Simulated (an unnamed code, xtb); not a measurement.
**C3HF2: 3 structures ranked**

3 gas-phase structures of C3HF2, found in a search over its isomers (lower ones may exist). Each was relaxed with GFN2-xTB:

A. `[CH]=C=C(F)F`, a doublet
B. `FC1(F)[C]=C1`, a doublet
C. `FC#C[CH]F`, a doublet

Task: Which do you expect lowest at r2SCAN-D4/def2-SVP, and how would the others follow?

Result: Calculated order at r2SCAN-D4/def2-SVP: A (0.0), C (15.8), B (22.0) kcal/mol.

Energies above the lowest of each column, in kcal/mol; the last columns are at B3LYP/6-31G* geometries:

| structure | GFN2-xTB | HF/STO-3G | r2SCAN-D4/def2-SVP | B3LYP/6-31G* | CCSD(T)/def2-SVP |
| --- | --- | --- | --- | --- | --- |
| A | 0.0 | 0.0 | 0.0 | 0.0 | 0.0 |
| C | 4.4 | 9.6 | 15.8 | 13.7 | 15.0 |
| B | 33.1 | 40.4 | 22.0 | 24.1 | 21.7 |

Every level run on A puts it lowest or level with the lowest. Open shells are spin-unrestricted, some with notable spin contamination.

Programs: unnamed code, xtb 6.7.1 (Pople sets with spherical d functions).

Wall times with 6 atoms in the input: unnamed code (18 runs), 0.12 to 48 s each. They ran on one thread of Intel Xeon 6975P-C (Granite Rapids). Each time covers all that its run computed. The hosts were shared, so the times are rough. The unnamed code was a development build.
